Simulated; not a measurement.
Born–Oppenheimer molecular dynamics of ClH4NSi (7 atoms, charge 0, multiplicity 1). It starts at the highest image of a converged band. Of that band: Neighbouring images differ by up to 1.7 eV, so the band resolves the path poorly. A vibrational analysis at the climbing image gives one clearly imaginary mode, 1510i cm⁻¹: a first-order saddle point.

Computed with RKS PBE0-D4/cc-pVDZ.

* ensemble: NVE (velocity Verlet)
* time step: 0.5 fs
* steps asked: 200
* starting velocities drawn for: 300 K
* seed: 9209

First frame:

```xyz
7
Properties=species:S:1:pos:R:3
Si -0.136 0.140 0.356
H 0.936 -0.133 1.557
N 1.734 -0.050 0.415
H 2.326 -0.674 -0.144
H 2.246 0.794 0.669
Cl -0.654 1.624 -1.066
H -0.466 -1.155 -0.340
```

(1) How far do the bonds stretch over the last three quarters of this one trajectory? (Pairs bonded in most of those frames.)

Answers

(1) 
| bond | mean (Å) | spread (Å) | shortest | longest |
| --- | --- | --- | --- | --- |
| Si1–H2 | 1.604 | 0.145 | 1.34 | 1.88 |
| Si1–N3 | 1.768 | 0.086 | 1.64 | 1.92 |
| Si1–Cl6 | 2.150 | 0.033 | 2.11 | 2.21 |
| Si1–H7 | 1.525 | 0.055 | 1.45 | 1.67 |
| N3–H4 | 1.029 | 0.016 | 1.00 | 1.06 |
| N3–H5 | 1.026 | 0.013 | 1.00 | 1.05 |

Mean temperature of the second half: 2300 K. The conserved energy stayed within 0.42 meV per atom of its start (net change -0.067 meV per atom), so the integration is sound. The kinetic energy rose, since the run started high on the potential surface and went downhill. A run of 0.1 ps of so small a system gives no equilibrium averages. The orbitals stay closed-shell, which can raise the energy where a bond breaks towards radicals; this wasn't checked here.

Time of the run: 8.4 min on 1 thread of Arm Neoverse V1 (shared host), peak memory 0.13 GiB.
